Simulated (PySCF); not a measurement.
Gas-phase reaction: 4 CH₃ + C₄H₈ (1-butene) → 2 C₄H₁₀ (n-butane)

Energies from PySCF (xtb for GFN2), thermal terms from the rigid-rotor harmonic-oscillator model, ideal gas at 1 bar. 'Table' is the NASA 1993 thermochemical table (part measured, part estimated). † marks an energy on the PBE0/def2-TZVP geometry and frequencies; other levels use their own. MP2 freezes the core. Open shells (unrestricted): CH₃ (multiplicity 2); the rest are closed-shell singlets. GFN2 has no spin-polarisation term. B3LYP is the form with VWN-RPA correlation. MP2 isn't extrapolated to the basis-set limit.

Levels: a) PBE0/def2-TZVP; b) GFN2-xTB; c) MP2/def2-SVP†; d) B3LYP/def2-TZVP†; e) LDA/def2-TZVP†.

Question: Order the levels by the distance of their ΔH°(298 K) from the table for this reaction, closest first.

Answer: a (+9 kJ), c (-36 kJ), d (+68 kJ), e (-194 kJ), b (-328 kJ)

The table gives -839 kJ. The order holds for this reaction alone, and for the 1993 entries, some of which have been revised since.
